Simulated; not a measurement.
A run for the program: U-CCSD(T)/cc-pVTZ on CH2O2 (SMILES O=CO), a point of a bond scan (R = 0.875 Å).

Input:
```yaml
crystal:
  periodic: [false, false, false]
  atoms:
    - {symbol: O, position_ang: [-0.61348862, 0.97602168, 0.15784499]}
    - {symbol: C, position_ang: [-0.37364633, -0.18996972, 0.03505430]}
    - {symbol: O, position_ang: [0.84795257, -0.71189604, -0.16855699]}
    - {symbol: H, position_ang: [-1.11669459, -0.99665294, 0.07136674]}
    - {symbol: H, position_ang: [1.41937012, -0.05007005, -0.19325255]}
basis:
  gaussian:
    orbitals: cc-pVTZ
correlation: {method: ccsd_t, electrons: outside_noble_gas}
scf: {omitted_lower_state_checks: [cluster_reference]}
magnetization: {spin_polarized: true, initial_magnetization: 0}
```

Output:

```
WARN dft: RAYON_NUM_THREADS=1 ignored (pool sized by the plan → 1); use --threads N
Functional definition: HF
these checks for a lower state are left out or cut short: cluster_reference
integrals: 0.28 GiB planned
701 factors; integrals over basis functions are off by at most 1.3e-3 eV
mean field: 0.26 GiB planned
mean field evaluation 1: about -5135.5641 eV, gradient 2.9e1 eV
mean field evaluation 2: about -5135.5667 eV, gradient 2.9e1 eV
mean field evaluation 4: about -5138.4249 eV, gradient 2.4e0 eV
mean field evaluation 8: about -5138.4669 eV, gradient 2.4e-3 eV
mean field -5138.46691453 eV, -188.8351761309 hartree, gradient 4.9e-6 eV, S^2 0.000000; 0 other end points of the search recorded, 0 dependent functions left out
3 core orbitals not correlated
reference -5138.46691453 eV, -188.8351761309 hartree; 9, 9 occupied and 106, 106 virtual orbitals, 701 factors
second order -17.02669250 eV of doubles, -0.00000000 eV of singles
coupled cluster: 0.80 GiB planned
cycle   1  -16.65611146 eV  change    3.7e-1 eV  update   9.8e-2
cycle   2  -17.08244886 eV  change   -4.3e-1 eV  update   3.0e-2
cycle   3  -17.18607075 eV  change   -1.0e-1 eV  update   1.6e-2
cycle   4  -17.17401139 eV  change    1.2e-2 eV  update   3.8e-3
cycle   5  -17.17230641 eV  change    1.7e-3 eV  update   1.5e-3
cycle   6  -17.17249360 eV  change   -1.9e-4 eV  update   4.0e-4
cycle   7  -17.17236453 eV  change    1.3e-4 eV  update   1.3e-4
cycle   8  -17.17236872 eV  change   -4.2e-6 eV  update   4.9e-5
cycle   9  -17.17237526 eV  change   -6.5e-6 eV  update   1.6e-5
perturbative correction -0.69792699 eV, -0.0256483438 hartree
Total energy: -5156.33721678 eV, -189.4918976256 hartree
Checks for a lower state left out: cluster_reference
```

The run converged.

Cost: about 15 core-seconds (a rough figure).
